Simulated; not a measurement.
Input for the program: R-PBE/def2-TZVPPD on PH3 (SMILES P) with ghost functions, monomers drawn apart or pushed together. Files ending in .json are basis or fitting sets from the Basis Set Exchange.

Input:
```yaml
crystal:
  periodic: [false, false, false]
  atoms:
    - {symbol: P, position_ang: [0.12216114, 0.83578693, 4.01993242]}
    - {symbol: H, position_ang: [-1.05786102, 1.29359156, 4.63303217]}
    - {symbol: H, position_ang: [0.51311530, -0.14142321, 4.95274069]}
    - {symbol: H, position_ang: [0.99821232, 1.87519928, 4.38058809]}
basis:
  gaussian:
    orbitals: def2-TZVPPD.json
    ghost_atoms:
      - {symbol: B, position_ang: [-0.03034645, -0.07736415, 0.67210629]}
      - {symbol: H, position_ang: [1.09672666, -0.42107271, 0.41765973]}
      - {symbol: H, position_ang: [-0.84163681, -0.96881032, 0.65523669]}
      - {symbol: H, position_ang: [-0.38372522, 0.93204156, 0.11588585]}
hamiltonian:
  xc: {name: PBE}
scf: {lower_state_search: off}
```

It printed:

```
WARN dft: RAYON_NUM_THREADS=2 ignored (pool sized by the plan → 2); use --threads N
Functional definition: PBE
these checks for a lower state are left out or cut short: stability, starts, cluster_reference, orbital_swaps, neighbouring_geometries, increment
integrals: 0.06 GiB planned
790 factors; their error is unknown
mean field: 0.58 GiB planned
mean field evaluation 1: about -9332.1163 eV, gradient 1.6e1 eV
mean field evaluation 2: about -9332.3488 eV, gradient 1.5e1 eV
mean field evaluation 4: about -9332.9967 eV, gradient 5.9e-1 eV
mean field evaluation 8: about -9332.9787 eV, gradient 5.6e-3 eV
mean field -9332.97872861 eV, -342.9806421563 hartree, gradient 6.9e-6 eV, S^2 0.000000; 0 other end points of the search recorded, 0 dependent functions left out
reference -9332.97877635 eV, -342.9806439105 hartree; 9, 9 occupied and 178, 178 virtual orbitals, 790 factors
Total energy: -9332.97877635 eV, -342.9806439105 hartree
Checks for a lower state left out: stability, starts, cluster_reference, orbital_swaps, neighbouring_geometries, increment
```

The run converged.

Cost: around 1.4 core-seconds (rough).
